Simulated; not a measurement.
One change: `CCCCCl` becomes `CCCF`.

PBE0-D4/def2-TZVP geometries, multiplicity 1. Each molecule was computed in one conformer, which needn't be the lowest.

```json
{"property": "HOMO–LUMO gap (B3LYP/def2-TZVPP) / eV", "`CCCCCl`": "8.62"}
{"property": "HOMO–LUMO gap (ωB97M-V/def2-TZVPP) / eV", "`CCCCCl`": "13.13"}
{"property": "HOMO energy (PBE0/def2-TZVPP) / eV", "`CCCCCl`": "-8.22"}
{"property": "zero-point energy (PBE0-D4/def2-TZVP) / kJ/mol", "`CCCCCl`": "325.1"}
{"property": "LUMO energy (ωB97M-V/def2-TZVPP) / eV", "`CCCCCl`": "2.60"}
{"property": "size of the dipole moment (B3LYP/def2-TZVPP) / D", "`CCCCCl`": "1.97"}
```

Question: Give the same properties after the change, and the shifts. (An estimate is asked.)

Answer: Computed: 
```
                                        property  `CCCF`  shift
           HOMO–LUMO gap (B3LYP/def2-TZVPP) / eV   10.01   1.39
         HOMO–LUMO gap (ωB97M-V/def2-TZVPP) / eV   14.40   1.27
              HOMO energy (PBE0/def2-TZVPP) / eV   -9.26  -1.04
  zero-point energy (PBE0-D4/def2-TZVP) / kJ/mol   254.0  -71.1
           LUMO energy (ωB97M-V/def2-TZVPP) / eV    2.74   0.14
size of the dipole moment (B3LYP/def2-TZVPP) / D    1.81  -0.16
```

With PBE0 the HOMO falls by 1.04 eV and the LUMO rises by 0.35 eV, so the gap widens by about 1.39 eV. PBE moves the HOMO by -0.79 eV and ωB97M-V by -1.11 eV. The zero-point energy changes by -71.1 kJ/mol with -9 modes. Dipoles are sizes alone; their direction can turn.

B3LYP here is the variant with VWN-RPA as its local correlation; programs differ in this.

Positive LUMOs are unbound, so they and the gaps depend on the basis.

Wall times of runs on species here (11 to 14 atoms): PBE0-D4/def2-TZVPP single point (2 runs), 1.7 to 1.9 s each; B97M-V/def2-TZVPP single point (2 runs), 4 to 4.7 s each; wB97M-V/def2-TZVPP single point (2 runs), 4.8 to 6.5 s each; PBE0-D4/def2-TZVP relaxation (2 runs), 10 to 12 s each; PBE0-D4/def2-TZVP vibrational analysis (2 runs), 71 s to 2 min each. They ran on 4 threads of Intel Xeon 6975P-C or Intel Xeon Platinum 8175M. The hosts were shared, and the program was a development build.
